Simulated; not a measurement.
# C6: relaxing the atoms, batch in weak fields and harmonic vibrations

Aim: for C6, 6 runs in a chain (relaxing the atoms, batch in weak fields and harmonic vibrations).

Computed with an electronic-structure code (DFT unrestricted wB97X-V, Gaussian basis cc-pVTZ, and further levels as typed in the inputs, unless a step's input says otherwise).

## (1) The system as given

Bond lengths: C1–C2 1.300 Å, C2–C3 1.285 Å, C3–C4 1.285 Å, C4–C5 1.285 Å, C5–C6 1.300 Å. Angles: C1–C2–C3 180.0°, C2–C3–C4 180.0°, C3–C4–C5 180.0°, C4–C5–C6 180.0°.

Structure file:

```xyz
6

C     0.0000    0.0000   -3.2275
C     0.0000    0.0000   -1.9275
C     0.0000    0.0000   -0.6425
C     0.0000    0.0000    0.6425
C     0.0000    0.0000    1.9275
C     0.0000    0.0000    3.2275
```

## (2) Relaxing the atoms: C6

File input.yaml:

```yaml
relax:
  f_tol: 0.001
  max_steps: 200
crystal:
  periodic: [false, false, false]
  atoms:
    - { symbol: C, position_ang: [0.0, 0.0, -3.2275] }
    - { symbol: C, position_ang: [0.0, 0.0, -1.9275] }
    - { symbol: C, position_ang: [0.0, 0.0, -0.6425] }
    - { symbol: C, position_ang: [0.0, 0.0, 0.6425] }
    - { symbol: C, position_ang: [0.0, 0.0, 1.9275] }
    - { symbol: C, position_ang: [0.0, 0.0, 3.2275] }
magnetization:
  spin_polarized: true
  initial_magnetization: 2
basis:
  gaussian: { orbitals: cc-pVTZ }
hamiltonian:
  xc: { name: wB97X-V }
```

On the command line:

```bash
> dft run input.yaml --threads 4 --pin off --max-ram 6144MiB --backend cpu --events-out ev --progress --plain --runs-dir out
```

What it wrote (excerpt; [...] marks lines left out):

```text
Warning: RAYON_NUM_THREADS=4 ignored (pool sized by the plan → 4); use --threads N
[...]
Functional definition: wB97X-V
[...]
      + integral(e_c_pw_opposite_spin*poly(b97_u_opposite, cos0, cos1)) + vv10(b, c)
984 factors; their error is unknown
227 factors; integrals over basis functions are off by at most 1.2e-5 eV
[...]
mean field -6210.54498442 eV, -228.2333185190 hartree, gradient 3.8e-5 eV, S^2 2.149747; 1 other end points of the search recorded, 0 dependent functions left out
[...]
reference -6210.54498296 eV, -228.2333184651 hartree; 19, 17 occupied and 161, 163 virtual orbitals, 984 factors
relax step   1: F+E_penalty+E_count = -6210.54498442 eV  Δ(F+E_penalty+E_count) = +0.000e0 eV  max|allowed force component| = 7.282e-1 eV/Å  Δτ_max = 0.0000 Å  (63 SCF iters, accepted)
[...]
relax step   3: F+E_penalty+E_count = -6210.55154356 eV  Δ(F+E_penalty+E_count) = -3.367e-4 eV  max|allowed force component| = 1.912e-3 eV/Å  Δτ_max = 0.0018 Å  (55 SCF iters, accepted)
[...]
relax step   4: F+E_penalty+E_count = -6210.55154368 eV  Δ(F+E_penalty+E_count) = -1.186e-7 eV  max|allowed force component| = 2.383e-4 eV/Å  Δτ_max = 0.0001 Å  (42 SCF iters, accepted)
984 factors; their error is unknown
227 factors; integrals over basis functions are off by at most 1.2e-5 eV
[...]
mean field -6210.55154368 eV, -228.2335595673 hartree, gradient 2.0e-5 eV, S^2 2.145907; 2 other end points of the search recorded, 0 dependent functions left out
[...]
reference -6210.55154221 eV, -228.2335595132 hartree; 19, 17 occupied and 161, 163 virtual orbitals, 984 factors
Total energy: -6210.55154221 eV, -228.2335595132 hartree
Atom 0 at    -0.000000    -0.000000    -3.216474 Å, force    -0.000000    -0.000000    -0.000072 eV/Å
Atom 1 at     0.000000     0.000000    -1.922710 Å, force    -0.000000    -0.000000    -0.000015 eV/Å
Atom 2 at     0.000000     0.000000    -0.637037 Å, force     0.000000    -0.000000     0.000238 eV/Å
Atom 3 at    -0.000000     0.000000     0.637037 Å, force    -0.000000    -0.000000    -0.000238 eV/Å
Atom 4 at     0.000000     0.000000     1.922710 Å, force     0.000000    -0.000000     0.000015 eV/Å
Atom 5 at    -0.000000    -0.000000     3.216474 Å, force    -0.000000     0.000000     0.000072 eV/Å
Dipole moment:    -0.000000    -0.000000     0.000000 e Å
```

Wall time 39 s (4 threads of Intel Xeon Platinum 8175M at 2.50GHz (Skylake/Cascade Lake), shared host); peak memory 0.6 GiB.

The steps of the relaxation:

| step | energy from step 1 (eV) | largest force component (eV/Å) |
| --- | --- | --- |
| 1 | 0.0000 | 0.7282 |
| 2 | -0.0062 | 0.1854 |
| 3 | -0.0066 | 0.0019 |
| 4 | -0.0066 | 0.0002 |

Step 1 is the start.

Before: Bond lengths: C1–C2 1.300 Å, C2–C3 1.285 Å, C3–C4 1.285 Å, C4–C5 1.285 Å, C5–C6 1.300 Å. Angles: C1–C2–C3 180.0°, C2–C3–C4 180.0°, C3–C4–C5 180.0°, C4–C5–C6 180.0°.

After: Bond lengths: C1–C2 1.294 Å, C2–C3 1.286 Å, C3–C4 1.274 Å, C4–C5 1.286 Å, C5–C6 1.294 Å. Angles: C1–C2–C3 180.0°, C2–C3–C4 180.0°, C3–C4–C5 180.0°, C4–C5–C6 180.0°.

## (3) Batch in weak fields

It takes the final geometry of step 2.

File input.yaml:

```yaml
magnetization:
  spin_polarized: true
  initial_magnetization: 2
hamiltonian:
  xc: { name: wB97X-V }
batch:
  members: [f0p.yaml, f0m.yaml, f1p.yaml, f1m.yaml, f2p.yaml, f2m.yaml]
output:
  forces: true
# f0m.yaml, one of 6 members:
crystal:
  periodic: [false, false, false]
  atoms:
    - { symbol: C, position_ang: [0.0, 0.0, -3.2164742] }
    - { symbol: C, position_ang: [0.0, 0.0, -1.92270974] }
    - { symbol: C, position_ang: [0.0, 0.0, -0.63703749] }
    - { symbol: C, position_ang: [0.0, 0.0, 0.63703749] }
    - { symbol: C, position_ang: [0.0, 0.0, 1.92270974] }
    - { symbol: C, position_ang: [0.0, 0.0, 3.2164742] }
basis:
  gaussian:
    orbitals: cc-pVTZ
    point_charges:
      - { charge: 2.500062, position_ang: [60.0, 0.0, 0.0] }
      - { charge: -2.500062, position_ang: [-60.0, 0.0, 0.0] }
```

What it wrote (excerpt; [...] marks lines left out):

```text
Warning: RAYON_NUM_THREADS=4 ignored (pool sized by the plan → 4); use --threads N
[...]
[... 1 set-up line as earlier in the session ...]
[...]
      + integral(e_c_pw_opposite_spin*poly(b97_u_opposite, cos0, cos1)) + vv10(b, c)
[...]
      + integral(e_c_pw_opposite_spin*poly(b97_u_opposite, cos0, cos1)) + vv10(b, c)
[...]
      + integral(e_c_pw_opposite_spin*poly(b97_u_opposite, cos0, cos1)) + vv10(b, c)
[...]
      + integral(e_c_pw_opposite_spin*poly(b97_u_opposite, cos0, cos1)) + vv10(b, c)
[...]
      + integral(e_c_pw_opposite_spin*poly(b97_u_opposite, cos0, cos1)) + vv10(b, c)
[...]
      + integral(e_c_pw_opposite_spin*poly(b97_u_opposite, cos0, cos1)) + vv10(b, c)
Member 3: Total energy: -6210.55161397 eV, -228.2335621504 hartree
Member 3: Atom 0 at     0.000000     0.000000    -3.216474 Å, force    -0.000000     0.005200    -0.000078 eV/Å
[...]
Member 5: Atom 4 at     0.000000     0.000000     1.922710 Å, force    -0.000000     0.000000     0.051949 eV/Å
Member 5: Atom 5 at     0.000000     0.000000     3.216474 Å, force     0.000000    -0.000000    -0.033759 eV/Å
Member 5: Dipole moment:    -0.000000     0.000000    -0.044487 e Å
Member 4: Total energy: -6210.55198809 eV, -228.2335758988 hartree
Member 4: Atom 0 at     0.000000     0.000000    -3.216474 Å, force    -0.000000     0.000000     0.033760 eV/Å
Member 4: Atom 1 at     0.000000     0.000000    -1.922710 Å, force     0.000000    -0.000000    -0.051950 eV/Å
Member 4: Atom 2 at     0.000000     0.000000    -0.637037 Å, force    -0.000000    -0.000000     0.018174 eV/Å
Member 4: Atom 3 at     0.000000     0.000000     0.637037 Å, force     0.000000    -0.000000     0.017599 eV/Å
Member 4: Atom 4 at     0.000000     0.000000     1.922710 Å, force    -0.000000     0.000000    -0.051977 eV/Å
Member 4: Atom 5 at     0.000000     0.000000     3.216474 Å, force     0.000000    -0.000000     0.034317 eV/Å
Member 4: Dipole moment:    -0.000000     0.000000     0.044488 e Å
```

It took 61 s on 4 threads of Intel Xeon Platinum 8175M at 2.50GHz (Skylake/Cascade Lake), shared host; peak memory 1.6 GiB.

## (4) Harmonic vibrations

It takes the final geometry of step 3.

File input.yaml:

```yaml
crystal:
  periodic: [false, false, false]
  atoms:
    - { symbol: C, position_ang: [0.0, 0.0, -3.2164742] }
    - { symbol: C, position_ang: [0.0, 0.0, -1.92270974] }
    - { symbol: C, position_ang: [0.0, 0.0, -0.63703749] }
    - { symbol: C, position_ang: [0.0, 0.0, 0.63703749] }
    - { symbol: C, position_ang: [0.0, 0.0, 1.92270974] }
    - { symbol: C, position_ang: [0.0, 0.0, 3.2164742] }
magnetization:
  spin_polarized: true
  initial_magnetization: 2
basis:
  gaussian: { orbitals: cc-pVTZ }
hamiltonian:
  xc: { name: wB97X-V }
phonons: {}
```

On the command line:

```bash
> dft run input.yaml --threads 4 --pin off --max-ram 6144MiB --backend cpu --events-out ev --progress --plain --runs-dir out
```

What it wrote (excerpt; [...] marks lines left out):

```text
Warning: RAYON_NUM_THREADS=4 ignored (pool sized by the plan → 4); use --threads N
[...]
[... 1 set-up line as earlier in the session ...]
[...]
      + integral(e_c_pw_opposite_spin*poly(b97_u_opposite, cos0, cos1)) + vv10(b, c)
984 factors; their error is unknown
227 factors; integrals over basis functions are off by at most 1.2e-5 eV
[...]
mean field -6210.55154368 eV, -228.2335595673 hartree, gradient 3.4e-5 eV, S^2 2.145907; 1 other end points of the search recorded, 0 dependent functions left out
[...]
reference -6210.55154221 eV, -228.2335595132 hartree; 19, 17 occupied and 161, 163 virtual orbitals, 984 factors
[...]
984 factors; their error is unknown
227 factors; integrals over basis functions are off by at most 1.2e-5 eV
mean field -6210.55154153 eV, -228.2335594883 hartree, gradient 2.4e-6 eV, S^2 2.145908; 0 other end points of the search recorded, 0 dependent functions left out
[...]
reference -6210.55112655 eV, -228.2335442380 hartree; 19, 17 occupied and 161, 163 virtual orbitals, 984 factors
Total energy: -6210.55154221 eV, -228.2335595132 hartree
Atom 0 at     0.000000     0.000000    -3.216474 Å, force    -0.000000    -0.000000    -0.000068 eV/Å
Atom 1 at     0.000000     0.000000    -1.922710 Å, force    -0.000000    -0.000000    -0.000017 eV/Å
Atom 2 at     0.000000     0.000000    -0.637037 Å, force     0.000000    -0.000000     0.000230 eV/Å
Atom 3 at     0.000000     0.000000     0.637037 Å, force    -0.000000    -0.000000    -0.000230 eV/Å
Atom 4 at     0.000000     0.000000     1.922710 Å, force     0.000000    -0.000000     0.000017 eV/Å
Atom 5 at     0.000000     0.000000     3.216474 Å, force    -0.000000     0.000000     0.000068 eV/Å
Dipole moment:    -0.000000    -0.000000     0.000000 e Å
Vibrations: 103.32 103.32 221.24 221.24 394.45 394.45 540.60 540.60 677.55 1251.06 1764.54 2066.22 2266.52 cm⁻¹, zero-point energy 0.653712 eV
```

Wall time 75 s (4 threads of Intel Xeon Platinum 8175M at 2.50GHz (Skylake/Cascade Lake), shared host); peak memory 0.61 GiB.

Harmonic frequencies from the force constants, rigid motions projected out (i: imaginary):

```tsv
mode	cm⁻¹	IR (km/mol)
1	103	14.1
2	103	14.1
3	221	0.0
4	221	0.0
5	395	2.6
6	395	2.6
7	541	0.0
8	541	0.0
9	678	0.0
10	1252	98.0
11	1765	0.0
12	2067	1599.3
13	2268	0.0
```

## (5) Relaxing the atoms: unrestricted B2PLYP, Gaussian basis cc-pVTZ

File input.yaml:

```yaml
relax:
  f_tol: 0.001
  max_steps: 200
crystal:
  periodic: [false, false, false]
  atoms:
    - { symbol: C, position_ang: [0.0, 0.0, -3.2275] }
    - { symbol: C, position_ang: [0.0, 0.0, -1.9275] }
    - { symbol: C, position_ang: [0.0, 0.0, -0.6425] }
    - { symbol: C, position_ang: [0.0, 0.0, 0.6425] }
    - { symbol: C, position_ang: [0.0, 0.0, 1.9275] }
    - { symbol: C, position_ang: [0.0, 0.0, 3.2275] }
magnetization:
  spin_polarized: true
  initial_magnetization: 2
basis:
  gaussian: { orbitals: cc-pVTZ }
hamiltonian:
  xc: { name: B2PLYP }
```

On the command line:

```bash
> dft run input.yaml --threads 4 --pin off --max-ram 6144MiB --backend cpu --events-out ev --progress --plain --runs-dir out
```

What it wrote (excerpt; [...] marks lines left out):

```text
Warning: RAYON_NUM_THREADS=4 ignored (pool sized by the plan → 4); use --threads N
[...]
Functional definition: B2PLYP
[...]
1238 factors; integrals over basis functions are off by at most 2.6e-4 eV
[...]
mean field -6200.33652052 eV, -227.8581643902 hartree, gradient 1.7e-6 eV, S^2 2.168028; 6 other end points of the search recorded, 0 dependent functions left out
6 core orbitals not correlated: weight in the atoms' cores, before any rotation towards them, 1.000 or more for the frozen orbitals, at most 0.000 for the correlated occupied ones
reference -6200.33669485 eV, -227.8581707965 hartree; 13, 11 occupied and 161, 163 virtual orbitals, 1238 factors
second order -27.55619760 eV of doubles, -0.00000000 eV of singles
[...]
relax step   1: F+E_penalty+E_count = -6207.77669387 eV  Δ(F+E_penalty+E_count) = +0.000e0 eV  max|allowed force component| = 7.778e-1 eV/Å  Δτ_max = 0.0000 Å  (149 SCF iters, accepted)
[...]
6 core orbitals not correlated: weight in the atoms' cores, before any rotation towards them, 1.000 or more for the frozen orbitals, at most 0.000 for the correlated occupied ones
reference -6200.34930854 eV, -227.8586343410 hartree; 13, 11 occupied and 161, 163 virtual orbitals, 1238 factors
second order -27.52670625 eV of doubles, -0.00000000 eV of singles
[...]
Total energy: -6207.78151923 eV, -228.1317630461 hartree
Atom 0 at     0.000000    -0.000000    -3.221072 Å, force    -0.000000    -0.000000     0.000162 eV/Å
Atom 1 at     0.000000     0.000000    -1.923843 Å, force     0.000000    -0.000000    -0.000039 eV/Å
Atom 2 at    -0.000000     0.000000    -0.636876 Å, force    -0.000000    -0.000000     0.000022 eV/Å
Atom 3 at    -0.000000     0.000000     0.636876 Å, force     0.000000     0.000000    -0.000022 eV/Å
Atom 4 at    -0.000000     0.000000     1.923843 Å, force    -0.000000    -0.000000     0.000038 eV/Å
Atom 5 at     0.000000    -0.000000     3.221072 Å, force    -0.000000    -0.000000    -0.000162 eV/Å
Dipole moment:     0.000000     0.000000    -0.000000 e Å
```

It took 58 s on 4 threads of Intel Xeon Platinum 8175M at 2.50GHz (Skylake/Cascade Lake), shared host; peak memory 1 GiB.

Relaxation path:

```
step  energy from step 1 (eV)  largest force component (eV/Å)
   1                   0.0000                          0.7778
   2                  -0.0043                          0.2338
   3                  -0.0047                          0.0036
   4                  -0.0047                          0.0002
```

Step 1 is the start.

Before: Bond lengths: C1–C2 1.300 Å, C2–C3 1.285 Å, C3–C4 1.285 Å, C4–C5 1.285 Å, C5–C6 1.300 Å. Angles: C1–C2–C3 180.0°, C2–C3–C4 180.0°, C3–C4–C5 180.0°, C4–C5–C6 180.0°.

After: Bond lengths: C1–C2 1.297 Å, C2–C3 1.287 Å, C3–C4 1.274 Å, C4–C5 1.287 Å, C5–C6 1.297 Å. Angles: C1–C2–C3 180.0°, C2–C3–C4 180.0°, C3–C4–C5 180.0°, C4–C5–C6 180.0°.

## (6) Batch in weak fields

It takes the final geometry of step 5.

File input.yaml:

```yaml
magnetization:
  spin_polarized: true
  initial_magnetization: 2
hamiltonian:
  xc: { name: B2PLYP }
batch:
  members: [f0p.yaml, f0m.yaml, f1p.yaml, f1m.yaml, f2p.yaml, f2m.yaml]
output:
  forces: true
# f0m.yaml, one of 6 members:
crystal:
  periodic: [false, false, false]
  atoms:
    - { symbol: C, position_ang: [0.0, 0.0, -3.22107177] }
    - { symbol: C, position_ang: [0.0, 0.0, -1.92384303] }
    - { symbol: C, position_ang: [0.0, 0.0, -0.63687618] }
    - { symbol: C, position_ang: [0.0, 0.0, 0.63687618] }
    - { symbol: C, position_ang: [0.0, 0.0, 1.92384302] }
    - { symbol: C, position_ang: [0.0, 0.0, 3.22107177] }
basis:
  gaussian:
    orbitals: cc-pVTZ
    point_charges:
      - { charge: 2.500062, position_ang: [60.0, 0.0, 0.0] }
      - { charge: -2.500062, position_ang: [-60.0, 0.0, 0.0] }
```

What it wrote (excerpt; [...] marks lines left out):

```text
Warning: RAYON_NUM_THREADS=4 ignored (pool sized by the plan → 4); use --threads N
[...]
[... 1 set-up line as earlier in the session ...]
[...]
Member 2: Total energy: -6207.78157775 eV, -228.1317651968 hartree
Member 2: Atom 0 at     0.000000     0.000000    -3.221072 Å, force    -0.000000    -0.005530     0.000153 eV/Å
Member 2: Atom 1 at     0.000000     0.000000    -1.923843 Å, force     0.000000     0.003725    -0.000040 eV/Å
Member 2: Atom 2 at     0.000000     0.000000    -0.636876 Å, force     0.000000     0.001825     0.000020 eV/Å
Member 2: Atom 3 at     0.000000     0.000000     0.636876 Å, force    -0.000000     0.001825    -0.000019 eV/Å
Member 2: Atom 4 at     0.000000     0.000000     1.923843 Å, force    -0.000000     0.003725     0.000039 eV/Å
Member 2: Atom 5 at     0.000000     0.000000     3.221072 Å, force     0.000000    -0.005530    -0.000153 eV/Å
Member 2: Dipole moment:     0.000000     0.007234     0.000000 e Å
[...]
Member 4: Atom 4 at     0.000000     0.000000     1.923843 Å, force     0.000000    -0.000000    -0.046756 eV/Å
Member 4: Atom 5 at     0.000000     0.000000     3.221072 Å, force    -0.000000     0.000000     0.032423 eV/Å
Member 4: Dipole moment:    -0.000000    -0.000000     0.041747 e Å
Member 5: Total energy: -6207.78192435 eV, -228.1317779342 hartree
Member 5: Atom 0 at     0.000000     0.000000    -3.221072 Å, force     0.000000    -0.000000    -0.032424 eV/Å
Member 5: Atom 1 at     0.000000     0.000000    -1.923843 Å, force    -0.000000     0.000000     0.046757 eV/Å
Member 5: Atom 2 at     0.000000     0.000000    -0.636876 Å, force     0.000000    -0.000000    -0.014220 eV/Å
Member 5: Atom 3 at     0.000000     0.000000     0.636876 Å, force    -0.000000     0.000000    -0.014354 eV/Å
Member 5: Atom 4 at     0.000000     0.000000     1.923843 Å, force     0.000000    -0.000000     0.046741 eV/Å
Member 5: Atom 5 at     0.000000     0.000000     3.221072 Å, force    -0.000000     0.000000    -0.032422 eV/Å
Member 5: Dipole moment:    -0.000000    -0.000000    -0.041747 e Å
```

It took 91 s on 4 threads of Intel Xeon Platinum 8175M at 2.50GHz (Skylake/Cascade Lake), shared host; peak memory 2.3 GiB.

## (7) Harmonic vibrations

It takes the final geometry of step 6.

File input.yaml:

```yaml
crystal:
  periodic: [false, false, false]
  atoms:
    - { symbol: C, position_ang: [0.0, 0.0, -3.22107177] }
    - { symbol: C, position_ang: [0.0, 0.0, -1.92384303] }
    - { symbol: C, position_ang: [0.0, 0.0, -0.63687618] }
    - { symbol: C, position_ang: [0.0, 0.0, 0.63687618] }
    - { symbol: C, position_ang: [0.0, 0.0, 1.92384302] }
    - { symbol: C, position_ang: [0.0, 0.0, 3.22107177] }
magnetization:
  spin_polarized: true
  initial_magnetization: 2
basis:
  gaussian: { orbitals: cc-pVTZ }
hamiltonian:
  xc: { name: B2PLYP }
phonons: {}
```

On the command line:

```bash
> dft run input.yaml --threads 4 --pin off --max-ram 6144MiB --backend cpu --events-out ev --progress --plain --runs-dir out
```

What it wrote (excerpt; [...] marks lines left out):

```text
Warning: RAYON_NUM_THREADS=4 ignored (pool sized by the plan → 4); use --threads N
[...]
[... 1 set-up line as earlier in the session ...]
[...]
1238 factors; integrals over basis functions are off by at most 2.6e-4 eV
[...]
mean field -6200.34913435 eV, -227.8586279399 hartree, gradient 7.7e-7 eV, S^2 2.165660; 6 other end points of the search recorded, 0 dependent functions left out
6 core orbitals not correlated: weight in the atoms' cores, before any rotation towards them, 1.000 or more for the frozen orbitals, at most 0.000 for the correlated occupied ones
reference -6200.34930854 eV, -227.8586343410 hartree; 13, 11 occupied and 161, 163 virtual orbitals, 1238 factors
second order -27.52670596 eV of doubles, -0.00000000 eV of singles
[...]
1238 factors; integrals over basis functions are off by at most 2.6e-4 eV
[...]
reference -6200.34925026 eV, -227.8586321993 hartree; 13, 11 occupied and 161, 163 virtual orbitals, 1238 factors
second order -27.52549474 eV of doubles, -0.00000000 eV of singles
[...]
Total energy: -6207.78151915 eV, -228.1317630432 hartree
Atom 0 at     0.000000     0.000000    -3.221072 Å, force     0.000000    -0.000000     0.000162 eV/Å
Atom 1 at     0.000000     0.000000    -1.923843 Å, force     0.000000    -0.000000    -0.000038 eV/Å
Atom 2 at     0.000000     0.000000    -0.636876 Å, force    -0.000000    -0.000000     0.000022 eV/Å
Atom 3 at     0.000000     0.000000     0.636876 Å, force     0.000000     0.000000    -0.000022 eV/Å
Atom 4 at     0.000000     0.000000     1.923843 Å, force    -0.000000    -0.000000     0.000038 eV/Å
Atom 5 at     0.000000     0.000000     3.221072 Å, force    -0.000000     0.000000    -0.000162 eV/Å
Dipole moment:     0.000000     0.000000    -0.000000 e Å
Vibrations: 102.42 102.43 214.54 214.54 385.51 385.51 530.19 530.19 664.00 1220.43 1728.77 2014.62 2162.96 cm⁻¹, zero-point energy 0.635797 eV
```

Wall time 3.5 min (4 threads of Intel Xeon Platinum 8175M at 2.50GHz (Skylake/Cascade Lake), shared host); peak memory 0.99 GiB.

Harmonic frequencies from the force constants, rigid motions projected out (i: imaginary):

```tsv
mode	cm⁻¹	IR (km/mol)
1	102	15.2
2	102	15.2
3	215	0.0
4	215	0.0
5	386	4.2
6	386	4.2
7	530	0.0
8	530	0.0
9	664	0.0
10	1221	113.1
11	1730	0.0
12	2016	1284.5
13	2164	0.0
```

## (8) Results

```
step                                         level  energy above the lowest (eV)  charge  2S+1  ⟨S²⟩  dipole (D)     time
   2  unrestricted wB97X-V, Gaussian basis cc-pVTZ                         0.000       0     3  2.15        0.00     39 s
   4  unrestricted wB97X-V, Gaussian basis cc-pVTZ                         0.000       0     3  2.15        0.00     75 s
   5   unrestricted B2PLYP, Gaussian basis cc-pVTZ                         0.000       0     3  2.17        0.00     58 s
   7   unrestricted B2PLYP, Gaussian basis cc-pVTZ                         0.000       0     3  2.17        0.00  3.5 min
```

Energies compare only among runs of one formula, charge, level and basis; each such set counts from its lowest member.

```
                     quantity               value
 mean polarisability (step 3)            14.15 Å³
harmonic frequencies (step 4)  +103 to +2268 cm⁻¹
   zero-point energy (step 4)            0.654 eV
 mean polarisability (step 6)            13.49 Å³
harmonic frequencies (step 7)  +102 to +2164 cm⁻¹
   zero-point energy (step 7)            0.636 eV
```

In step 4 all modes are real: a minimum. In step 7 all modes are real: a minimum.
